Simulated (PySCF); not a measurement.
# Changing the system itself: F2

Aim: change spin, charge, geometry, field or solvent of F2, one at a time, and compare with the base run.

Computed with PySCF 2.14.0. Level: method and basis as typed in the scripts.

### 1 The starting structure

F2: 2 atoms, charge 0, spin multiplicity 1.

Bond lengths: F1–F2 1.230 Å.

### 2 The base run

File input.py:

```python
from pyscf import gto, scf

mol = gto.M(
    atom='F 0 0 0; F 0 0 1.23',
    basis='jorge-dzp',
    charge=0,
    spin=0,
    verbose=4,
)
mf = scf.UHF(mol)
mf.kernel()
mf.dip_moment()
print('orbital energies (hartree):', [e[max(0, n-3):n+3].round(4) for e, n in zip(mf.mo_energy, mol.nelec)])
```

Started as:

```
$ OMP_NUM_THREADS=1 python input.py
```

Its log is not repeated here.

Base result: E(SCF) = -198.712184 Eh, 8 cycles, μ = 0.00 D.

The bond length is a typed value, not an optimised one.

### 3 Bond 0.1 Å

Run 1 changes bond length: 1.23 Å → 0.1 Å.

Changes to input.py since step 2:

```diff
@@ -3,3 +3,3 @@
 mol = gto.M(
-    atom='F 0 0 0; F 0 0 1.23',
+    atom='F 0 0 0; F 0 0 0.1',
     basis='jorge-dzp',
```

Started as:

```
$ OMP_NUM_THREADS=1 python input.py
```

Output:

```text
PySCF version 2.14.0

[INPUT] verbose = 4
[INPUT] num. atoms = 2
[INPUT] num. electrons = 18
[INPUT] charge = 0
[INPUT] spin (= nelec alpha-beta = 2S) = 0
[INPUT] symmetry False subgroup None
[INPUT] Mole.unit = angstrom
[INPUT] Symbol           X                Y                Z      unit          X                Y                Z       unit  Magmom
[INPUT]  1 F      0.000000000000   0.000000000000   0.000000000000 AA    0.000000000000   0.000000000000   0.000000000000 Bohr   0.0
[INPUT]  2 F      0.000000000000   0.000000000000   0.100000000000 AA    0.000000000000   0.000000000000   0.188972612457 Bohr   0.0

nuclear repulsion = 428.6335408452
number of shells = 14
number of NR pGTOs = 58
number of NR cGTOs = 30
basis = jorge-dzp
ecp = {}

******** <class 'pyscf.scf.uhf.UHF'> ********
method = UHF
initial guess = minao
damping factor = 0
level_shift factor = 0
DIIS = <class 'pyscf.scf.diis.CDIIS'>
diis_start_cycle = 1
diis_space = 8
diis_damp = 0
SCF conv_tol = 1e-09
SCF conv_tol_grad = None
SCF max_cycles = 50
direct_scf = True
direct_scf_tol = 1e-13
number electrons alpha = 9  beta = 9
Set gradient conv threshold to 3.16228e-05
init E= -39.0037865243959
[... the frontier-level lines of each cycle are left out ...]
cycle= 1 E= 51.7033203702966  delta_E= 90.7  |g|= 2.71  |ddm|= 57.2
cycle= 2 E= 50.3892009548393  delta_E= -1.31  |g|= 0.287  |ddm|= 48.9
cycle= 3 E= 50.3710652629874  delta_E= -0.0181  |g|= 0.0483  |ddm|= 5.54
cycle= 4 E= 50.3681294348742  delta_E= -0.00294  |g|= 0.021  |ddm|= 1.54
cycle= 5 E= 50.3672224527206  delta_E= -0.000907  |g|= 0.00825  |ddm|= 0.694
cycle= 6 E= 50.3670738073332  delta_E= -0.000149  |g|= 0.00161  |ddm|= 0.295
cycle= 7 E= 50.3670693085277  delta_E= -4.5e-06  |g|= 0.000451  |ddm|= 0.0377
cycle= 8 E= 50.3670689373681  delta_E= -3.71e-07  |g|= 3.73e-05  |ddm|= 0.013
cycle= 9 E= 50.3670689352302  delta_E= -2.14e-09  |g|= 3.38e-06  |ddm|= 0.00136
cycle= 10 E= 50.367068935216  delta_E= -1.43e-11  |g|= 4.52e-07  |ddm|= 0.000137
Extra cycle  E= 50.367068935216  delta_E= 5.68e-14  |g|= 1.37e-07  |ddm|= 9.75e-06
converged SCF energy = 50.367068935216  <S^2> = 8.1712415e-14  2S+1 = 1
Dipole moment(X, Y, Z, Debye): -0.00000, -0.00000,  0.00000
orbital energies (hartree): [array([-0.7657, -0.2983, -0.2983,  0.1893,  0.1937,  0.1937]), array([-0.7657, -0.2983, -0.2983,  0.1893,  0.1937,  0.1937])]
```

It took 0.69 s on 1 thread of Arm Neoverse V2, shared host.

The geometry (0.1 Å) was meant as a poor choice, so the numbers below may not describe F2 as the base run means it. This run: E(SCF) = 50.367069 Eh, 10 cycles, μ = 0.00 D.

### 4 PCM, ε = 4.71

Run 2 changes solvent: none (gas phase) → PCM, ε = 4.71.

Changes to input.py since step 2:

```diff
@@ -1,2 +1,2 @@
-from pyscf import gto, scf
+from pyscf import gto, scf, solvent
 
@@ -10,2 +10,4 @@
 mf = scf.UHF(mol)
+mf = solvent.PCM(mf)
+mf.with_solvent.eps = 4.71
 mf.kernel()
```

Started as:

```
$ OMP_NUM_THREADS=1 python input.py
```

Output:

```text
[... 11 set-up lines left out, the same as in an earlier log ...]
[INPUT]  2 F      0.000000000000   0.000000000000   1.230000000000 AA    0.000000000000   0.000000000000   2.324363133215 Bohr   0.0
[... 1 set-up line left out, the same as in an earlier log ...]
nuclear repulsion = 34.8482553532683
[... 6 set-up lines left out, the same as in an earlier log ...]
******** <class 'pyscf.solvent._attach_solvent.PCMUHF'> ********
method = PCMUHF
[... 13 set-up lines left out, the same as in an earlier log ...]
******** <class 'pyscf.solvent.pcm.PCM'> (In testing) ********
[... 1 set-up line left out, the same as in an earlier log ...]
WARN: PCM is an experimental feature. It is still in testing.
Features and APIs may be changed in the future.
[... 1 set-up line left out, the same as in an earlier log ...]
lebedev_order = 29 (302 grids per sphere)
eps = 4.71
frozen = False
[... 1 set-up line left out, the same as in an earlier log ...]
PCM E_diel = -2.33537419424802e-06
Solvent Energy = -2.33537419424802e-06
init E= -199.030337973557
[... the frontier-level lines of each cycle are left out ...]
PCM E_diel = -0.00032957142667658
Solvent Energy = -0.00032957142667658
cycle= 1 E= -198.685267321902  delta_E= 0.345  |g|= 0.31  |ddm|= 1.16
PCM E_diel = -0.000131727134972811
Solvent Energy = -0.000131727134972811
cycle= 2 E= -198.71022888377  delta_E= -0.025  |g|= 0.089  |ddm|= 0.198
PCM E_diel = -0.000153130482042903
Solvent Energy = -0.000153130482042903
cycle= 3 E= -198.71224623594  delta_E= -0.00202  |g|= 0.0133  |ddm|= 0.0553
PCM E_diel = -0.000151482609335702
Solvent Energy = -0.000151482609335702
cycle= 4 E= -198.712327337058  delta_E= -8.11e-05  |g|= 0.00406  |ddm|= 0.0106
PCM E_diel = -0.000151903134306864
Solvent Energy = -0.000151903134306864
cycle= 5 E= -198.712335601043  delta_E= -8.26e-06  |g|= 0.00048  |ddm|= 0.00401
PCM E_diel = -0.0001518685552469
Solvent Energy = -0.0001518685552469
cycle= 6 E= -198.712335732923  delta_E= -1.32e-07  |g|= 8.44e-05  |ddm|= 0.000473
PCM E_diel = -0.000151865478504058
Solvent Energy = -0.000151865478504058
cycle= 7 E= -198.712335739059  delta_E= -6.14e-09  |g|= 2.51e-05  |ddm|= 0.0001
PCM E_diel = -0.000151865309096066
Solvent Energy = -0.000151865309096066
cycle= 8 E= -198.712335739651  delta_E= -5.92e-10  |g|= 2.04e-06  |ddm|= 4.04e-05
PCM E_diel = -0.000151865679375806
Solvent Energy = -0.000151865679375806
Extra cycle  E= -198.712335739653  delta_E= -2.67e-12  |g|= 8.86e-07  |ddm|= 2.04e-06
converged SCF energy = -198.712335739653  <S^2> = 1.5774049e-12  2S+1 = 1
Dipole moment(X, Y, Z, Debye):  0.00000,  0.00000,  0.00000
orbital energies (hartree): [array([-0.8226, -0.623 , -0.623 ,  0.2629,  0.8901,  0.9603]), array([-0.8226, -0.623 , -0.623 ,  0.2629,  0.8901,  0.9603])]
```

It took 1.3 s on 1 thread of Arm Neoverse V2, shared host; peak memory 0.14 GiB.

This run: E(SCF) = -198.712336 Eh (-0.0041 eV from the base), 8 cycles, μ = 0.00 D.

### 5 Charge -1 (doublet)

Run 3 changes charge: 0 → -1; spin (2S): 0 → 1.

Changes to input.py since step 2:

```diff
@@ -5,4 +5,4 @@
     basis='jorge-dzp',
-    charge=0,
-    spin=0,
+    charge=-1,
+    spin=1,
     verbose=4,
```

Started as:

```
$ OMP_NUM_THREADS=1 python input.py
```

Output:

```text
[... 4 set-up lines left out, the same as in an earlier log ...]
[INPUT] num. electrons = 19
[INPUT] charge = -1
[INPUT] spin (= nelec alpha-beta = 2S) = 1
[... 27 set-up lines left out, the same as in an earlier log ...]
number electrons alpha = 10  beta = 9
[... 1 set-up line left out, the same as in an earlier log ...]
init E= -198.975883144177
[... the frontier-level lines of each cycle are left out ...]

cycle= 1 E= -198.471099252674  delta_E= 0.505  |g|= 0.409  |ddm|= 1.81
cycle= 2 E= -198.514889903722  delta_E= -0.0438  |g|= 0.21  |ddm|= 0.544
cycle= 3 E= -198.528811335316  delta_E= -0.0139  |g|= 0.0284  |ddm|= 0.308
cycle= 4 E= -198.5292067783  delta_E= -0.000395  |g|= 0.0086  |ddm|= 0.0512
cycle= 5 E= -198.529281912124  delta_E= -7.51e-05  |g|= 0.00331  |ddm|= 0.0331
cycle= 6 E= -198.529296456328  delta_E= -1.45e-05  |g|= 0.000513  |ddm|= 0.0153
cycle= 7 E= -198.529296688676  delta_E= -2.32e-07  |g|= 7.82e-05  |ddm|= 0.0012
cycle= 8 E= -198.529296693107  delta_E= -4.43e-09  |g|= 1.42e-05  |ddm|= 0.000206
cycle= 9 E= -198.529296693289  delta_E= -1.82e-10  |g|= 2.04e-06  |ddm|= 3.75e-05
Extra cycle  E= -198.529296693293  delta_E= -3.58e-12  |g|= 9.01e-07  |ddm|= 4.21e-06
converged SCF energy = -198.529296693293  <S^2> = 0.75720879  2S+1 = 2.0071958

WARN: System has nonzero charge -1; the dipole moment is origin-dependent.
Location of origin: [0. 0. 0.]

Dipole moment(X, Y, Z, Debye):  0.00000, -0.00000, -2.95397
orbital energies (hartree): [array([-0.1616, -0.1616,  0.092 ,  1.1838,  1.3586,  1.3586]), array([-0.3044, -0.1161, -0.1161,  0.7638,  1.3385,  1.3801])]
```

Wall time 0.71 s (1 thread of Arm Neoverse V2, shared host).

This run: E(SCF) = -198.529297 Eh (+4.9766 eV from the base), 9 cycles, ⟨S²⟩ = 0.757.

The dipole of an ion depends on the origin.

### 6 Electric field 0.005 a.u.

Run 4 changes electric field: none → 0.005 a.u.

Changes to input.py since step 2:

```diff
@@ -10,2 +10,7 @@
 mf = scf.UHF(mol)
+field = 0.005  # electric field along z, atomic units
+h = mf.get_hcore() + field*mol.intor('int1e_r')[2]
+mf.get_hcore = lambda *args: h
+e_nuc = mol.energy_nuc() - field*mol.atom_charges() @ mol.atom_coords()[:, 2]
+mf.energy_nuc = lambda *args: e_nuc
 mf.kernel()
```

Started as:

```
$ OMP_NUM_THREADS=1 python input.py
```

Output:

```text
[... 36 set-up lines left out, the same as in an earlier log ...]
init E= -199.030335829658
[... the frontier-level lines of each cycle are left out ...]
cycle= 1 E= -198.684996423072  delta_E= 0.345  |g|= 0.312  |ddm|= 1.16
cycle= 2 E= -198.710114466074  delta_E= -0.0251  |g|= 0.0906  |ddm|=  0.2
cycle= 3 E= -198.71219398583  delta_E= -0.00208  |g|= 0.0134  |ddm|= 0.0556
cycle= 4 E= -198.712276024  delta_E= -8.2e-05  |g|= 0.00413  |ddm|= 0.0106
cycle= 5 E= -198.712284492457  delta_E= -8.47e-06  |g|= 0.000728  |ddm|= 0.00408
cycle= 6 E= -198.712284684429  delta_E= -1.92e-07  |g|= 0.000326  |ddm|= 0.0006
cycle= 7 E= -198.712284727267  delta_E= -4.28e-08  |g|= 6.28e-05  |ddm|= 0.00023
cycle= 8 E= -198.712284730732  delta_E= -3.46e-09  |g|= 1.24e-05  |ddm|= 8.43e-05
cycle= 9 E= -198.712284730874  delta_E= -1.42e-10  |g|= 1.5e-06  |ddm|= 1.98e-05
Extra cycle  E= -198.712284730875  delta_E= -1.48e-12  |g|= 7.2e-07  |ddm|= 1.51e-06
converged SCF energy = -198.712284730875  <S^2> = 5.440981e-12  2S+1 = 1
Dipole moment(X, Y, Z, Debye): -0.00000,  0.00000,  0.10225
orbital energies (hartree): [array([-0.8178, -0.6181, -0.6181,  0.2677,  0.8948,  0.9647]), array([-0.8178, -0.6181, -0.6181,  0.2677,  0.8948,  0.9647])]
```

It took 0.72 s on 1 thread of Arm Neoverse V2, shared host.

This run: E(SCF) = -198.712285 Eh (-0.0027 eV from the base), 9 cycles, μ = 0.10 D.

### 7 All runs together

| run | E(SCF) (hartree) | from base (eV) | cycles | gap, α spin (eV) |
| --- | --- | --- | --- | --- |
| base | -198.712184 | 0 | 8 | 24.11 |
| bond 0.1 Å (poor choice) | 50.367069 | +6777.7918 | 10 | 13.27 |
| PCM, ε = 4.71 | -198.712336 | -0.0041 | 8 | 24.11 |
| charge -1 (doublet) | -198.529297 | +4.9766 | 9 | 29.71 |
| electric field 0.005 a.u. | -198.712285 | -0.0027 | 9 | 24.10 |

**Reading.** Of the runs whose energies can be compared, “bond 0.1 Å” moves the SCF energy most (+6777.792 eV). A continuum solvent with ε = 4.71 lowers the energy by 0.004 eV. At the SCF level, adding an electron (to the doublet) costs 4.98 eV at fixed geometry; correlation, diffuse functions and relaxation can still bind it. With bond 0.1 Å the frontier gap moves by over 1.5 eV, which can mean another electronic state rather than the bond length alone. Rows marked «poor choice» come from settings spoiled on purpose.
